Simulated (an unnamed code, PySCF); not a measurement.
The pair A = H2O (SMILES O) (first 3 atoms), B = CH4O (SMILES CO); geometry from B3LYP-D3(BJ)/def2-TZVP.
(charge 0, multiplicity 1):
```xyz
9

O     -0.11369     0.04846    -0.30979
H      0.66020    -0.16211    -0.84044
H      0.09777    -0.25651     0.58884
C      0.22167     0.75873     3.04883
O      0.35464    -0.53058     2.44590
H     -0.76591     1.18993     2.86555
H      0.97025     1.39731     2.58489
H      0.40951     0.71500     4.12502
H     -0.31142    -1.12003     2.81455
```

Correlated levels freeze the cores. CBS: X⁻³ extrapolation of the correlation energy, Hartree–Fock from the larger set. MP2 and its Hartree–Fock in aug-cc-pVTZ are density fitted.

Run with the unnamed code (Gaussian orbitals); PySCF for the dispersion terms.

The monomers are drawn apart, rigid, along the line of their centres of mass. Counterpoise-corrected interaction energies (kcal/mol):

| level | R = 3.819 Å | R = 4.577 Å |
|---|---|---|
| PBE/def2-TZVPPD | -3.0577 | -1.4051 |
| PBE-D3(BJ)/def2-TZVPPD | -3.4309 | -1.5692 |
| wB97M-V/def2-TZVPPD | -3.2241 | -1.5064 |
| MP2/CBS(aug-cc-pVDZ, aug-cc-pVTZ) + ΔCCSD(T)/aug-cc-pVDZ | -3.2525 | -1.5120 |

Problem. R is the distance of the centres of mass. Find the local exponent m of E ∝ R⁻ᵐ between the two points.

Solution. 
m = ln(E₁/E₂)/ln(R₂/R₁): PBE/def2-TZVPPD 4.3; PBE-D3(BJ)/def2-TZVPPD 4.3; wB97M-V/def2-TZVPPD 4.2; MP2/CBS(aug-cc-pVDZ, aug-cc-pVTZ) + ΔCCSD(T)/aug-cc-pVDZ 4.2. For scale, two fixed dipoles give m = 3, dipole and quadrupole 4, quadrupoles 5, and dispersion or dipole-induced dipole 6 at long range; at these distances several terms mix, and what is left of overlap and damping shifts m, so it need not match one of them.

The unnamed code is a first-principles code.
